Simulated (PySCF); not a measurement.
**C6H4 ((z)-hc.equiv.cch=chc.equiv.ch): levels of theory compared**

Aim: a comparison of 6 runs (BHLYP/cc-pVDZ, PBE/cc-pVDZ, PBE0/cc-pVDZ, SVWN5/cc-pVDZ, r2SCAN/cc-pVDZ, wB97X/cc-pVDZ) of C6H4 ((z)-hc.equiv.cch=chc.equiv.ch). 

The results are computed with PySCF 2.14.0.

2 further runs of the same task are left out: 2 set aside as unsound or not needed.

## (1) Starting point

The species is C6H4 (10 atoms), meant as a singlet with charge 0. As SMILES, `C#C/C=C\C#C`. The coordinates come from a GFN2-xTB relaxation.

Bond lengths: C1–C2 1.202 Å, C2–C3 1.406 Å, C3–C4 1.342 Å, C4–C5 1.406 Å, C5–C6 1.202 Å, C1–H7 1.049 Å, C3–H8 1.083 Å, C4–H9 1.083 Å, C6–H10 1.049 Å. Angles: C1–C2–C3 178.9°, C2–C3–C4 123.7°, C3–C4–C5 123.6°, C4–C5–C6 179.0°, C2–C1–H7 179.6°, C2–C3–H8 115.9°, C4–C3–H8 120.4°, C3–C4–H9 120.4°, C5–C4–H9 116.0°, C5–C6–H10 179.8°.

## (2) The energy at BHLYP/cc-pVDZ (run 1)

run.py

```python
# C#C/C=C\C#C
from pyscf import gto, dft

mol = gto.M(
    atom='''
C        2.003730      -1.270860      -0.277650
C        0.875920      -1.151010       0.119890
C       -0.440860      -1.035190       0.598060
C       -1.191930       0.066780       0.449120
C       -0.746580       1.229190      -0.204050
C       -0.384920       2.230680      -0.761450
H        2.988120      -1.368380      -0.625730
H       -0.837310      -1.903370       1.109340
H       -2.200800       0.099150       0.840650
H       -0.065360       3.103000      -1.248180
''',
    basis='cc-pvdz',
    spin=0,
    charge=0,
    verbose=3,
    max_memory=1860,
)

ks = dft.RKS(mol)
ks.xc = 'bhandhlyp'
ks.grids.level = 5
ks.conv_tol = 1e-10
ks.kernel()
if not ks.converged:
    ks = ks.newton().run(ks.mo_coeff, ks.mo_occ)

e_final = ks.e_tot
print('E(%s) = %.9f' % ('BHLYP', e_final))
```

Started as:

```
OMP_NUM_THREADS=1 python run.py
```

What it wrote:

```text
converged SCF energy = -230.746372464934
E(BHLYP) = -230.746372465
```

Run time: 44 s. Hardware: 1 thread of Intel Xeon at 2.70GHz, shared host; peak memory 0.54 GiB.

## (3) The energy at PBE/cc-pVDZ (run 2)

run.py

```python
# C#C/C=C\C#C
from pyscf import gto, dft

molecule = gto.M(
    atom='''
C      3.786501    -2.401577    -0.524682
C      1.655249    -2.175094     0.226559
C     -0.833105    -1.956226     1.130170
C     -2.252421     0.126196     0.848714
C     -1.410832     2.322832    -0.385599
C     -0.727393     4.215374    -1.438932
H      5.646728    -2.585863    -1.182458
H     -1.582287    -3.596848     2.096349
H     -4.158909     0.187366     1.588598
H     -0.123512     5.863820    -2.358718
''',
    verbose=3,
    max_memory=1860,
    basis='cc-pvdz',
    unit='bohr',
)

ks = dft.RKS(molecule)
ks.xc = 'pbe'
ks.conv_tol = 1e-10
ks.grids.level = 5
ks.kernel()
if not ks.converged:
    ks = ks.newton().run(ks.mo_coeff, ks.mo_occ)

e_tot = ks.e_tot
print(f'total energy: {e_tot:.8f} hartree')
```

Started as:

```
OMP_NUM_THREADS=1 python run.py
```

What it wrote:

```text
converged SCF energy = -230.586270876
total energy: -230.58627088 hartree
```

It took 38 s on 1 thread of Intel Xeon at 2.70GHz, shared host; peak memory 0.54 GiB.

Runs 3 to 5 aren't shown in full; the table further down has their settings and results.

## (4) A single-point energy at wB97X/cc-pVDZ (run 6)

run.py

```python
from pyscf import gto, dft

mol = gto.M(
    atom='''
C      3.786501    -2.401577    -0.524682
C      1.655249    -2.175094     0.226559
C     -0.833105    -1.956226     1.130170
C     -2.252421     0.126196     0.848714
C     -1.410832     2.322832    -0.385599
C     -0.727393     4.215374    -1.438932
H      5.646728    -2.585863    -1.182458
H     -1.582287    -3.596848     2.096349
H     -4.158909     0.187366     1.588598
H     -0.123512     5.863820    -2.358718
''',
    max_memory=1860,
    unit='bohr',
    spin=0,
    basis='cc-pvdz',
    verbose=4,
)

myscf = dft.RKS(mol)
myscf.xc = 'wb97x'
myscf.conv_tol = 1e-10
myscf.grids.level = 5
myscf.kernel()
if not myscf.converged:
    myscf = myscf.newton().run(myscf.mo_coeff, myscf.mo_occ)

energy = myscf.e_tot
print('Final energy', energy)
```

Started as:

```
OMP_NUM_THREADS=1 python run.py
```

What it wrote:

```text
PySCF version 2.14.0

[... 79 lines left out ...]
converged SCF energy = -230.819102450537
Final energy -230.81910245053706
```

Wall time 71 s (1 thread of Intel Xeon at 2.70GHz, shared host); peak memory 0.54 GiB.

## (5) All runs side by side

```tsv
run	level	energy (Eh)	dipole moment (D)	HOMO energy (eV)	LUMO energy (eV)	wall time
1	BHLYP/cc-pVDZ	-230.746372	0.16	-7.53	-0.44	44 s
2	PBE/cc-pVDZ	-230.586271	0.12	-5.70	-2.32	38 s
3	PBE0/cc-pVDZ	-230.604482	0.13	-6.72	-1.51	51 s
4	SVWN5/cc-pVDZ	-228.734163	0.11	-5.87	-2.53	28 s
5	r2SCAN/cc-pVDZ	-230.749795	0.12	-5.92	-2.27	82 s
6	wB97X/cc-pVDZ	-230.819102	0.16	-8.87	0.57	71 s
```

## (6) Summary of results

| quantity | value |
| --- | --- |
| run 6: total energy | -230.81910 Eh |
| run 6: dipole moment | 0.16 D |
| run 6: HOMO energy | -8.87 eV |
| run 6: LUMO energy | 0.57 eV |
| run 6: HOMO–LUMO gap | 9.44 eV |

The dipole moment (its size) runs from 0.11 D (SVWN5/cc-pVDZ) to 0.16 D (wB97X/cc-pVDZ). The HOMO–LUMO gap runs from 3.34 eV (SVWN5/cc-pVDZ) to 9.44 eV (wB97X/cc-pVDZ). Totals of different functionals can't be ranked against each other. All runs together took 5.2 min, the longest 82 s.
